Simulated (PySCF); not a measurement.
## Structure revision by computed shifts

A compound C₃H₆N₂ gives the data below (simulated from a calculation) and was assigned the structure `C1=NNCC1`.

¹³C{¹H} NMR (computed): δ 145.1 (CH), 139.9 (CH), 121.0 (CH2).

¹H NMR (400 MHz, computed): δ 7.22 (dd, J = 9.1, 1.2 Hz, 1H), 6.73 (ddd, J = 18.2, 11.9, 9.1 Hz, 1H), 5.45 (br s, 2H), 5.45 (dd, J = 11.9, 1.2 Hz, 1H), 5.37 (d, J = 18.2 Hz, 1H).

A single conformation, no relativistic terms, no solvent model, one averaged value for each set of equivalent atoms. Couplings computed with B3LYP/pcJ-1 (spin–dipole term only in couplings to heteroatoms); shieldings: GIAO PBE0/pcSseg-1; coordinates at the GFN2-xTB level; PySCF 2.14.

Referencing at the same level of theory: ¹H (σref 31.72) and ¹³C (σref 186.93) vs TMS.

Task: Compare with the shifts computed for the proposed structure, pairing carbons in order of shift.

Result: Numbering as in the mapped SMILES `[CH:1]1=[N:2][NH:3][CH2:4][CH2:5]1` (H(Xn): hydrogen on atom n).

```tsv
atom	computed for proposal	given list	difference
C1	136.4	145.1	-8.7
C4	46.9	139.9	-93.0
C5	35.6	121.0	-85.4
```

The rms difference is 73.1 ppm and the largest -93.0 ppm at C4 (sp3 CH2 bonded to N). The carbon types in order of shift don't match either: CH, CH2, CH2 for the proposal against CH, CH, CH2 in the data. The proposal doesn't fit.

Task: Which isomer fits?

Result: SMILES C(/C=C)=N\N.

- Carbon types of the structure: 2 × CH, 1 × CH2, leaving 2 H on heteroatoms.
- δC 145.1: alkene CH; an sp2 carbon of a C=C bond.
- δC 139.9: C=N carbon.
- δC 121.0: terminal =CH2 carbon; an sp2 carbon of a C=C bond.
- δH 5.45, 5.37: hydrogen on a terminal =CH2 carbon; a vinylic proton, deshielded by the sp2 carbon and the C=C anisotropy.
- The protons at 5.37 and 6.73 share a coupling of 18.2 Hz (vicinal, trans across C=C).
- The protons at 5.45 and 6.73 share a coupling of 11.9 Hz (vicinal, cis across C=C).
- The protons at 6.73 and 7.22 share a coupling of 9.1 Hz (vicinal).

The shifts were computed for this structure.

Exchangeable OH/NH protons stand at their gas-phase positions; hydrogen bonding in a real sample shifts them, mostly to higher δ. Multiplet labels drop couplings under 1 Hz and merge nearly equal ones. Unscaled 3J(H,H) at this level run about 10 % above measured values. Shifts are as computed. Against solution values, carbons near 30 ppm lie about +3 ppm off and those near 130 ppm about +5 ppm. Of 1211 compounds with measured shifts, 218 miss one by over three times the rms of a fit or turn the order of signals round; such compounds aren't used in these exercises.

Wall times with 11 atoms in the input: PBE0/pcSseg-1 NMR shielding (2 runs), 22 to 31 s each; B3LYP/pcJ-1 indirect spin-spin coupling, 48 s. They ran on one thread (processor not recorded). The times give a sense of scale, and aren't a controlled comparison.
